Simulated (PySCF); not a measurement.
CHCl$_{3}$, triplet, at the geometry of the source list (a higher spin typed on purpose: for a closed-shell molecule this is an excited state), with bond 5-2 at 1.3 times its length. Base run: B3LYP/3-21G in PySCF.

PySCF was given this input:
```python
from pyscf import gto, scf, dft

mol = gto.M(
    atom='''
Cl   -0.80000000    1.48110000   -0.43510000
C     0.00290000    0.00110000    0.11580000
Cl   -0.90250000   -1.42970000   -0.40560000
Cl    1.66890000   -0.06370000   -0.48340000
H     0.03891000    0.01423000    1.53618000
''',
    basis='3-21g',
    spin=2,
    verbose=4,
)

mf = dft.UKS(mol)
mf.xc = 'b3lyp'
mf.kernel()
mf.analyze()
```

Each row names what was changed in the base input (with any setting that the change needs).

| change | ΔE vs base (mEh) | SCF cycles | <S^2> | outcome |
|---|---|---|---|---|
| base | 0.000 | 12 | 2.003 | converged |
| init_guess = huckel | 9.779 | 29 | 2.002 | another SCF solution |
| diis_space = 4 | 0.000 | 16 | 2.003 | converged |
| init_guess = mod_huckel | 9.779 | 34 | 2.002 | another SCF solution |
| conv_tol = 1e-6 | 0.000 | 9 | 2.003 | converged |
| diis = off; damp = 0.3 (with mf.diis_start_cycle = 200; with mf.max_cycle = 150) | - | 150 | - | not converged |
| diis = off; damp = 0.6 (with mf.diis_start_cycle = 200; with mf.max_cycle = 150) | 0.000 | 41 | 2.003 | converged |
| conv_tol_grad = 1e-7 | 0.000 | 16 | 2.003 | converged |
| level_shift = 0.3 (with mf.max_cycle = 100) | 0.000 | 29 | 2.003 | converged |
| diis_space = 12 | 0.000 | 12 | 2.003 | converged |
| conv_tol = 1e-7 | 0.000 | 11 | 2.003 | converged |
| conv_tol_grad = 1e-3 | 0.000 | 12 | 2.003 | converged |
| damp = 0.5; diis_start_cycle = 5 | 0.000 | 14 | 2.003 | converged |

A guess, shift, damping, solver or small numerical setting can't move a converged solution much, so rows marked as another SCF solution ended in a different state.

Open shells are given as the SCF converged; they aren't shown to be the lowest states, and a large step between rows can be another state.
